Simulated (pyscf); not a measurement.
Structures and frequencies: ωB97X-D3(BJ)/def2-SVP in PySCF.

PBE/def2-TZVP puts the barrier of PH₃ + gallane (GaH₃) → H₂P–GaH₂ + hydrogen (H₂) (four-centre exchange; singlet surface; H–P, Ga–H broken, Ga–P, H–H formed) at 64.6 kJ/mol and the reaction energy at -37.1 kJ/mol, from the separated reactants. What do r²SCAN/def2-TZVP, M06-2X/def2-TZVP, ωB97M-D3(BJ)/def2-TZVP give on the same structures?

r²SCAN: ΔE‡ = 68.1 kJ/mol, ΔE = -37.7 kJ/mol; M06-2X: ΔE‡ = 92.8 kJ/mol, ΔE = -37.9 kJ/mol; ωB97M-D3(BJ): ΔE‡ = 103.9 kJ/mol, ΔE = -24.0 kJ/mol. PBE's barrier lies under all of them, by 3.5 to 39.3 kJ/mol. Its reaction energy lies within 1 kJ/mol of those of r²SCAN and M06-2X, and is 13.1 kJ/mol more negative than that of ωB97M-D3(BJ). On the reactant side the descent ends in a complex, 20.2 kJ/mol under the separated species and 109.4 kJ/mol under the saddle at ωB97X-D3(BJ)/def2-TZVP. At the saddle there is also a short Ga–H contact that neither side keeps. At ωB97X-D3(BJ)/def2-TZVP the barrier from the zero used here is 89.3 kJ/mol. This is the saddle that the search found; another between the same sides may lie lower. Elements up to Kr have no core potential and no relativistic terms here.
